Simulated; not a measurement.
The input, for the program:

```yaml
crystal:
  periodic: [false, false, false]
  atoms:
    - {symbol: Si, position_ang: [0.000000, -0.004524, 0.462166]}
    - {symbol: Be, position_ang: [0.000000, -0.107534, -1.383480]}
    - {symbol: H, position_ang: [0.000000, 1.087543, -0.507947]}
basis:
  gaussian: {orbitals: 6-31G}
magnetization: {spin_polarized: false, initial_magnetization: 1}
correlation: {method: fic_mrcisd_q, electrons: valence, active_space: {window: {electrons: 3, orbitals: 4}, states: [{multiplicity: 2, weights: [1, 1, 1]}], root: 1}}
```

```sh
$ dft run in.yaml --threads 1 --pin off --events-out ev --progress --plain --max-ram 2393MiB
```

Log:

```
504 factors; integrals over basis functions are off by at most 1.5e-7 eV
mean field evaluation 1: about -8269.7987 eV, gradient 8.5e0 eV
mean field evaluation 2: about -8269.8031 eV, gradient 8.5e0 eV
mean field evaluation 4: about -8270.3729 eV, gradient 1.9e0 eV
mean field evaluation 8: about -8270.4360 eV, gradient 1.1e-1 eV
mean field evaluation 16: about -8270.0162 eV, gradient 1.1e0 eV
mean field evaluation 32: about -8269.8274 eV, gradient 2.6e0 eV
mean field evaluation 64: about -8270.0001 eV, gradient 2.6e0 eV
mean field -8270.43664983 eV, -303.9329409778 hartree, gradient 2.8e-6 eV, S^2 0.750000; 10 other end points of the search recorded, 0 dependent functions left out
reference -8270.43664983 eV, -303.9329409778 hartree; 10, 9 occupied and 14, 15 virtual orbitals, 504 factors
state -8271.26483502 eV, -303.9633762224 hartree
state -8270.16211941 eV, -303.9228521710 hartree
state -8269.79456097 eV, -303.9093446474 hartree
contracted CI cycle   1: correlation 0.00000000 eV, 0.0000000000 hartree, residual 8.53e0 eV
contracted CI cycle   2: correlation -1.83471121 eV, -0.0674243932 hartree, residual 1.66e0 eV
contracted CI cycle   3: correlation -1.92579971 eV, -0.0707718339 hartree, residual 5.22e-1 eV
...
state -8271.26483502 eV, -303.9633762224 hartree; corrected -8273.34328732 eV, -304.0397579354 hartree
...
state -8270.16211941 eV, -303.9228521710 hartree; corrected -8272.17552354 eV, -303.9968434081 hartree
...
contracted CI cycle   3: correlation -2.09559023 eV, -0.0770115204 hartree, residual 5.77e-1 eV
contracted CI cycle   4: correlation -2.10718854 eV, -0.0774377506 hartree, residual 2.11e-1 eV
contracted CI cycle   5: correlation -2.10876782 eV, -0.0774957882 hartree, residual 8.89e-2 eV
contracted CI cycle   6: correlation -2.10908249 eV, -0.0775073519 hartree, residual 3.96e-2 eV
contracted CI cycle   7: correlation -2.10915134 eV, -0.0775098822 hartree, residual 1.82e-2 eV
contracted CI cycle   8: correlation -2.10916510 eV, -0.0775103877 hartree, residual 7.52e-3 eV
contracted CI cycle   9: correlation -2.10916778 eV, -0.0775104864 hartree, residual 3.65e-3 eV
contracted CI cycle  10: correlation -2.10916852 eV, -0.0775105136 hartree, residual 2.07e-3 eV
contracted CI cycle  11: correlation -2.10916871 eV, -0.0775105204 hartree, residual 9.06e-4 eV
contracted CI cycle  12: correlation -2.10916874 eV, -0.0775105215 hartree, residual 3.10e-4 eV
state -8269.79456097 eV, -303.9093446474 hartree; corrected -8272.08236558 eV, -303.9934199162 hartree
Total energy: -8272.17552354 eV, -303.9968434081 hartree
```

Ran on 1 thread of AMD EPYC 7B13, shared host: 1.6 s wall, 0.09 GiB peak host memory.
